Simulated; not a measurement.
Input file:

```yaml
crystal:
  periodic: [false, false, false]
  atoms:
    - {symbol: Ta, position_ang: [0.000000, 0.000000, 0.000000]}
    - {symbol: Si, position_ang: [0.000000, 0.000000, 2.287600]}
basis:
  gaussian: {orbitals: def2-SVPD}
total_charge: 1
correlation: {active_space: {ras: {orbitals: [8, 0, 46], electrons: 16, max_holes: 2, max_particles: 2}, fixed_orbitals: true}}
output: {forces: true}
```

```sh
$ dft run in.yaml --threads 1 --pin off --events-out ev --progress --plain --max-ram 2393MiB
```

Output:

```
550 factors; integrals over basis functions are off by at most 6.4e-4 eV
mean field evaluation 1: about -9376.5843 eV, gradient 3.6e1 eV
mean field evaluation 2: about -9376.5874 eV, gradient 3.6e1 eV
mean field evaluation 4: about -9381.3407 eV, gradient 3.1e0 eV
mean field evaluation 8: about -9381.6651 eV, gradient 2.7e-1 eV
mean field evaluation 16: about -9363.9670 eV, gradient 3.4e1 eV
mean field evaluation 32: about -9378.7726 eV, gradient 3.1e-2 eV
mean field evaluation 64: about -9381.0986 eV, gradient 1.0e0 eV
mean field evaluation 96: about -9381.6537 eV, gradient 4.5e-1 eV
mean field evaluation 128: about -9381.0469 eV, gradient 5.7e-3 eV
mean field evaluation 160: about -9381.0469 eV, gradient 1.0e-5 eV
mean field -9381.66744156 eV, -344.7699193548 hartree, gradient 1.9e-6 eV, S^2 0.000000; 13 other end points of the search recorded, 0 dependent functions left out
reference -9381.66744156 eV, -344.7699193548 hartree; 13, 13 occupied and 46, 46 virtual orbitals, 550 factors
state -9389.41806116 eV, -345.0547493713 hartree
the calculation of the forces begins
Total energy: -9389.41806116 eV, -345.0547493713 hartree
Atom 0 at     0.000000     0.000000     0.000000 Å, force    -0.000000    -0.000000    -0.210170 eV/Å
Atom 1 at     0.000000     0.000000     2.287600 Å, force     0.000000     0.000000     0.210170 eV/Å
Dipole moment:    -0.000000    -0.000000    -0.104266 e Å
```

Forces (eV/Å):
```
Ta   0.000  0.000 -0.210
Si   0.000  0.000  0.210
```

Ran on 1 thread of Arm Neoverse V2, shared host: 7.5 s wall, 0.31 GiB peak host memory.
